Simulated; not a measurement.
**Telling isomers of C2H2S2 apart by their spectra**

These gas-phase data were calculated for one isomer of C2H2S2 at B3LYP-D3(BJ)/def2-SVP (harmonic, unscaled wavenumbers; equilibrium rotational constants with average atomic masses):

* rotational constants: 8.344, 5.675, 3.378 GHz
* all wavenumbers above 1500 cm⁻¹: 3245, 3222, 1579

Candidates:

(1) `S=C1CS1`, a singlet
(2) `C1=CSS1`, a singlet
(3) `S=C=CS`, a singlet

Which candidate do the data belong to? Where the bands don't settle it, estimate the moments of inertia from typical bond lengths.

Candidate (2). No mode falls between 2500 and 2800 cm⁻¹, where the S–H stretch of (3) would stand. The rotational constants decide the rest: (1) would give 13.7, 2.893, 2.428 GHz.

The same quantities for all candidates:

|  | rotational constants (GHz) | wavenumbers above 1500 cm⁻¹ | E above the lowest, B3LYP-D3(BJ)/def2-SVP (kcal/mol) |
| --- | --- | --- | --- |
| (1) | 13.7, 2.893, 2.428 | 3191, 3093 | 0.0 |
| (2) | 8.344, 5.675, 3.378 | 3245, 3222, 1579 | 1.4 |
| (3) | 24.69, 1.82, 1.715 | 3166, 2607, 1823 | 3.5 |

Each candidate is one conformer. Programs: an electronic-structure code.

Cost: 6 timed runs behind this (inputs of 6 atoms) needed 3.3 to 25 s of wall time each (median 20 s), on one thread of AMD EPYC 9R45 (Zen 5). Launch command: `dft run input.yaml --threads 1 --pin off --max-ram 2610MiB --events-out events.jsonl --progress --plain --runs-dir runs`. The hosts were shared with other jobs. The program was a development build.
